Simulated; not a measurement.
Wurtzite ZnSe (metastable phase) was calculated with revPBE (PAW).

Settings: plane-wave cutoff 520 eV, 12×12×6 k mesh (along the axes of the cell as run), Fermi–Dirac smearing 0.01 eV, scalar-relativistic PAW data made under PBE.

Shape and atoms are relaxed at each volume.

Pressure at four volumes; x = ln(V/24.249 Å³). One pressure is withheld.

```json
[
 {"V (Å³/atom)": "23.279", "x": "-0.0408", "P (GPa)": "2.32"},
 {"V (Å³/atom)": "24.249", "x": "0.0000", "P (GPa)": "0.01"},
 {"V (Å³/atom)": "24.734", "x": "0.0198", "P (GPa)": "-0.97"},
 {"V (Å³/atom)": "25.219", "x": "0.0392", "P (GPa)": "?"}
]
```

Question: Pass a parabola P(x) through the three rows shown, estimate the bulk modulus and its pressure derivative near zero pressure, and predict the withheld pressure.

Answer: Slopes between the rows: (0.01 − (2.32))/(0.0000 − (-0.0408)) = -56.62 and (-0.97 − (0.01))/(0.0198 − (0.0000)) = -49.49 GPa. Their difference over the span 0.0606 is c = 7.13/0.0606 = 117.7 GPa, so P(x) = 2.32 + (-56.62)(x − (-0.0408)) + 117.7 (x − (-0.0408))(x − (0.0000)). At the middle row B = −dP/dx = −[-56.62 + 117.7 × 0.0408] = 51.8 GPa, and B′ = dB/dP = 2c/B = 4.5. At x = 0.0392 the parabola gives -1.84 GPa; the run gives -1.84 GPa. The Birch–Murnaghan fit to the energies at all volumes has B0 = 51.5 GPa and B′ = 4.5.

Note: the volume lies 8 % above that of the published cell; the bulk modulus comes from volumes at which shape and atoms were relaxed.

The program is a first-principles code.
